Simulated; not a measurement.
Input for the program: R-r2SCAN/def2-TZVPPD on C2H6 (SMILES CC). Files ending in .json are basis or fitting sets from the Basis Set Exchange.

Input:
```yaml
crystal:
  periodic: [false, false, false]
  atoms:
    - {symbol: C, position_ang: [-0.63027306, 0.32105347, 4.12259669]}
    - {symbol: C, position_ang: [0.78465588, -0.24991041, 4.10478078]}
    - {symbol: H, position_ang: [-1.00506564, 0.42611756, 5.14274487]}
    - {symbol: H, position_ang: [-1.31961464, -0.32562092, 3.57752579]}
    - {symbol: H, position_ang: [-0.66633038, 1.30932834, 3.65844485]}
    - {symbol: H, position_ang: [1.48631159, 0.40617310, 4.62420585]}
    - {symbol: H, position_ang: [1.14170220, -0.38585191, 3.08284196]}
    - {symbol: H, position_ang: [0.82169669, -1.22560409, 4.59321783]}
basis:
  gaussian:
    orbitals: def2-TZVPPD.json
hamiltonian:
  xc: {name: r2SCAN}
scf: {lower_state_search: off}
```

The head of its log:

```
WARN dft: RAYON_NUM_THREADS=1 ignored (pool sized by the plan → 1); use --threads N
Functional definition: r2SCAN
these checks for a lower state are left out or cut short: stability, starts, cluster_reference, orbital_swaps, neighbouring_geometries, increment
integrals: 0.05 GiB planned
702 factors; their error is unknown
mean field: 0.60 GiB planned
mean field evaluation 1: about -2162.5100 eV, gradient 6.2e1 eV
mean field evaluation 2: about -2154.9643 eV, gradient 7.9e1 eV
```

Q: What total energy does the run end on?

A: -79.8003 hartree.
